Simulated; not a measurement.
**ClSi (charge +1): test of scalar relativity**

The task is a test of scalar relativity, for ClSi (charge +1).

All numbers are computed with the Python package of the program. The levels of theory stand in the script.

**1. The system**

Bond lengths: Si1–Cl2 2.185 Å.

No structure file is read: the coordinates are typed or built in the script.

**2. The script**

run_x2c.py

```python
'''Scalar relativity in ClSi(+).'''

import dft as az
import numpy as np

XC = 'HF'
NET_CHARGE = 1

geometry_ang = [
    ('Si', (0.0, 0.0, 0.0)),
    ('Cl', (0.0, 0.0, 2.185)),
]
mol = az.Crystal.molecule()
for symbol, xyz in geometry_ang:
    mol = mol.atom(symbol, xyz)

setup = (
    mol.calculation()
    .functional(XC)
    .charge(NET_CHARGE)  # electrons removed from the neutral system
    .forces()  # eV per angstrom
)
# a set contracted for a scalar-relativistic Hamiltonian goes with the relativistic run
sets = {'none': 'cc-pVTZ', 'scalar': 'cc-pVTZ-DK'}
found = {kind: setup.basis(gaussian=basis).pseudopotentials(relativity=kind).run(threads=1).report for kind, basis in sets.items()}
for kind, each in found.items():
    dipole = 4.803205 * np.linalg.norm(each['charge_distribution']['dipole_moment_e_ang'])
    print(f'{kind:7s} E = {each["free_energy_ev"]:.4f} eV  dipole {dipole:.3f} D  largest force component {np.abs(each["forces_ev_ang"]).max():.4f} eV/A')
print(f'relativity lowers the total energy by {found["none"]["free_energy_ev"] - found["scalar"]["free_energy_ev"]:.3f} eV')
```

**3. The input behind the calls**

The engine receives this input (first run):

```yaml
crystal:
  periodic: [false, false, false]
  atoms:
    - { symbol: Si, position_ang: [0.0, 0.0, 0.0] }
    - { symbol: Cl, position_ang: [0.0, 0.0, 2.185] }
basis:
  gaussian:
    orbitals: cc-pVTZ
hamiltonian:
  xc: hf
  pseudopotentials:
    relativity: none
total_charge: 1.0
output:
  forces: true
```

**4. The run**

On the command line:

```bash
$ python run_x2c.py
```

Standard output:

```text
none    E = -20358.8882 eV  dipole 5.532 D  largest force component 3.8618 eV/A
scalar  E = -20413.6374 eV  dipole 5.543 D  largest force component 3.8536 eV/A
relativity lowers the total energy by 54.749 eV
```

Wall time 1.3 s (1 thread of Arm Neoverse V1, shared host); peak memory 0.16 GiB.

**5. What changed from run to run**

The engine's inputs for the other runs:

Run 2, against run 1:

```diff
@@ -8 +8 @@
-    orbitals: cc-pVTZ
+    orbitals: cc-pVTZ-DK
@@ -12 +12 @@
-    relativity: none
+    relativity: scalar
```

**6. What each run gave**

The 2 runs, in the order started:

```csv
run,basis,relativity,energy (eV),SCF cycles,CPU time (s)
1,cc-pVTZ,none,-20358.8882,13,0.39
2,cc-pVTZ-DK,scalar,-20413.6374,13,0.44
```

**7. What came out**

```
                                 quantity      value
relativistic lowering of the total energy  54.749 eV
                            runs compared          2
```

What this shows: Both runs converged. Notes:
- The geometry is a force-field or estimated start, not a minimum of this method. The basis set changes with the Hamiltonian (a set recontracted for scalar relativity), and most of the change in the total lies in the cores.
- An ion's dipole depends on the origin; the program takes it about the centre of nuclear charge.
- The spin state was assumed, and another may lie lower. The dipole of an ion depends on the origin.
